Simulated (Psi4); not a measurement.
# UCCSD/may-cc-pVTZ (sweep point 7) run of N2H (dinitrogen monohydride)

What is the vertical electron affinity of N2H (dinitrogen monohydride) at UCCSD/may-cc-pVTZ (sweep point 7)? 

The calculation is run with Psi4 1.11.

2 further runs of the same task are left out: 1 that didn't finish, 1 set aside as unsound or not needed.

## 1. The structure to begin with

N2H has 3 atoms, charge 0, and is taken as a doublet. As SMILES, `[N]=N`. Geometry: relaxed at PBE0-D4/def2-TZVP.

Bond lengths: N1–N2 1.165 Å, N2–H3 1.057 Å. Angles: N1–N2–H3 117.5°.

## 2. The energy at UCCSD/may-cc-pVTZ (sweep point 7)

File hn2.in:

```
memory 1600 MB

molecule system {
  0 2
  N      0.710530    -0.606720     0.326180
  N     -0.268660    -0.217710    -0.170100
  H     -0.441870     0.824430    -0.156080
  symmetry c1
}

set {
  reference uhf
  puream true
  scf_type pk
  num_frozen_docc 2
  maxiter 100
}

e_tot = energy('ccsd/may-cc-pVTZ')
```

Launch:

```console
$ psi4 hn2.in hn2.out -n 1
```

hn2.out:

```text
[...]
  Running in c1 symmetry.
[...]
  Nuclear repulsion =   27.719687010035415
[...]
  Multiplicity = 2
[...]
  Nalpha       = 8
  Nbeta        = 7
[...]
    Number of basis functions: 82
[...]
   @UHF iter   1:  -109.42977811229747   -7.59890e-01   2.74373e-03 ADIIS/DIIS
[...]
   @UHF iter  19:  -109.46937485724192   -5.98277e-12   6.12478e-09 DIIS
[...]
   @S^2 Observed:                8.476302693E-01
[...]
    Orbital Energies [Eh]
    ---------------------
    Alpha Occupied:
       1A    -15.662347     2A    -15.644386     3A     -1.427680
       4A     -0.913774     5A     -0.715977     6A     -0.638030
       7A     -0.573349     8A     -0.389607
    Alpha Virtual:
       9A      0.081181    10A      0.101932    11A      0.102770
      12A      0.130124    13A      0.133034    14A      0.167119
      15A      0.178771    16A      0.212256    17A      0.262532
      18A      0.307452    19A      0.554498    20A      0.643601
      21A      0.668421    22A      0.695134    23A      0.729804
      24A      0.755836    25A      0.822866    26A      0.845109
[...]
  @UHF Final Energy:  -109.46937485724192
   => Energetics <=
    Nuclear Repulsion Energy =             27.7196870100354147
    One-Electron Energy =                -203.1590094281279164
    Two-Electron Energy =                  65.9699475608505850
    Total Energy =                       -109.4693748572419167
  UHF NO Occupations:
  HONO-2 :    6  A 1.9938222
  HONO-1 :    7  A 1.9602183
[...]
 Multipole Moments:
 ------------------------------------------------------------------------------------
     Multipole            Electronic (a.u.)      Nuclear  (a.u.)        Total (a.u.)
 ------------------------------------------------------------------------------------
 L = 1.  Multiply by 2.5417464519 to convert [e a0] to [Debye]
 Dipole X            :          0.4032304           -0.6278990           -0.2246687
 Dipole Y            :         -0.3904719            1.1239941            0.7335222
 Dipole Z            :          0.0000000            0.0000000            0.0000000
 Magnitude           :                                                    0.7671576
[...]
      * MP2 total energy                      = -109.829850587264730
[...]
      * CCSD total energy                     = -109.850192480080693
[...]
```

Wall time 36 s (1 thread of Intel Xeon at 2.70GHz, shared host); peak memory 0.71 GiB.

## 3. The singlet anion, same level

File hn2.inp:

```
memory 1600 MB

molecule system {
  -1 1
  N      0.710530    -0.606720     0.326180
  N     -0.268660    -0.217710    -0.170100
  H     -0.441870     0.824430    -0.156080
  symmetry c1
}

set basis may-cc-pVTZ
set puream true
set scf_type pk
set num_frozen_docc 2

E, wfn = energy('ccsd', return_wfn=True)
```

Launch:

```console
$ psi4 -i hn2.inp -o hn2.out -n 1
```

hn2.out:

```text
[...]
  Running in c1 symmetry.
[...]
  Nuclear repulsion =   27.719687010035415
[...]
  Multiplicity = 1
[...]
  Nalpha       = 8
  Nbeta        = 8
[...]
    Number of basis functions: 82
[...]
   @RHF iter   1:  -109.27656052302441   -6.06673e-01   5.54444e-03 DIIS/ADIIS
[...]
   @RHF iter  14:  -109.39871040599164   -8.49809e-12   3.43241e-09 DIIS
[...]
    Orbital Energies [Eh]
    ---------------------
    Doubly Occupied:
       1A    -15.339626     2A    -15.285203     3A     -1.081046
       4A     -0.575516     5A     -0.349166     6A     -0.284201
       7A     -0.250252     8A      0.004667
[...]
  @RHF Final Energy:  -109.39871040599164
   => Energetics <=
    Nuclear Repulsion Energy =             27.7196870100354147
    One-Electron Energy =                -207.9161123491783769
    Two-Electron Energy =                  70.7977149331513260
    Total Energy =                       -109.3987104059916362
[...]
 Multipole Moments:
 ------------------------------------------------------------------------------------
     Multipole            Electronic (a.u.)      Nuclear  (a.u.)        Total (a.u.)
 ------------------------------------------------------------------------------------
 L = 1.  Multiply by 2.5417464519 to convert [e a0] to [Debye]
 Dipole X            :          0.3211690           -0.6278990           -0.3067300
 Dipole Y            :         -0.6945519            1.1239941            0.4294422
 Dipole Z            :          0.0000000            0.0000000            0.0000000
 Magnitude           :                                                    0.5277347
[...]
      * MP2 total energy                      = -109.810125184523955
[...]
      * CCSD total energy                     = -109.816970971424084
[...]
```

It took 19 s on 1 thread of Intel Xeon at 2.70GHz, shared host; peak memory 0.68 GiB.

## 4. Summary of results

At UCCSD/may-cc-pVTZ (sweep point 7), 2 core orbitals frozen:

| quantity | value |
| --- | --- |
| doublet N2H: total energy | -109.85019 Eh |
| doublet N2H: HOMO energy (Hartree–Fock orbitals) (highest over α and β) | -10.60 eV |
| doublet N2H: LUMO energy (Hartree–Fock orbitals) (lowest over α and β) | 2.20 eV |
| doublet N2H: correlation energy (2 core orbitals frozen) | -380.8 mEh |
| doublet N2H: ⟨S²⟩ of the reference determinant | 0.848 |
| doublet N2H: T1 diagnostic | 0.056 |
| singlet anion: total energy | -109.81697 Eh |
| singlet anion: HOMO energy (Hartree–Fock orbitals) | 0.13 eV |
| singlet anion: LUMO energy (Hartree–Fock orbitals) | 6.43 eV |
| singlet anion: HOMO–LUMO gap (to an unbound level, set by the basis) | 6.30 eV |
| singlet anion: correlation energy (2 core orbitals frozen) | -418.3 mEh |
| singlet anion: T1 diagnostic | 0.027 |
| vertical electron affinity (to the singlet anion) | -0.904 eV |

In words: The anion lies 0.90 eV (20.8 kcal/mol) above the neutral: the electron isn't bound at this level, and such a value depends on the basis. The T1 diagnostic (doublet N2H) of 0.056 is above the customary mark for such species, so a single reference may not serve. The T1 diagnostic (singlet anion) of 0.027 is above the customary mark for such species, so a single reference may not serve. The HOMO (singlet anion) lies at positive energy, 0.13 eV: the electron is unbound at this level or held by a compact basis; values depend on the basis.
